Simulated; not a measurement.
Input file:

```yaml
crystal:
  periodic: [false, false, false]
  atoms:
    - {symbol: Ge, position_ang: [0.000034, -0.000003, -0.018730]}
    - {symbol: H, position_ang: [1.465006, 0.016889, 0.452573]}
    - {symbol: H, position_ang: [-0.748285, 1.261093, 0.448403]}
    - {symbol: H, position_ang: [-0.719150, -1.277779, 0.448837]}
basis:
  gaussian: {orbitals: x2c-TZVPPall}
magnetization: {spin_polarized: false, initial_magnetization: 1}
correlation: {active_space: {ras: {orbitals: [3, 1, 72], electrons: 7, max_holes: 2, max_particles: 2}, fixed_orbitals: true}}
```

```sh
$ dft run in.yaml --threads 1 --pin off --events-out ev --progress --plain --max-ram 2393MiB
```

The program prints:

```
544 factors; integrals over basis functions are off by at most 8.3e-4 eV
mean field evaluation 1: about -57110.6558 eV, gradient 9.2e0 eV
mean field evaluation 2: about -57110.6549 eV, gradient 9.2e0 eV
mean field evaluation 4: about -57111.2149 eV, gradient 2.1e0 eV
mean field evaluation 8: about -57111.2276 eV, gradient 8.8e-4 eV
mean field -57111.22763273 eV, -2098.7989041222 hartree, gradient 2.7e-6 eV, S^2 0.750000; 0 other end points of the search recorded, 0 dependent functions left out
reference -57111.22763273 eV, -2098.7989041222 hartree; 18, 17 occupied and 72, 73 virtual orbitals, 544 factors
state -57114.85852062 eV, -2098.9323367912 hartree
Total energy: -57114.85852062 eV, -2098.9323367912 hartree
Relativity: scalar
```

Ran on 1 thread of Intel Xeon Platinum 8488C, shared host: 4.6 s wall, 0.3 GiB peak host memory.
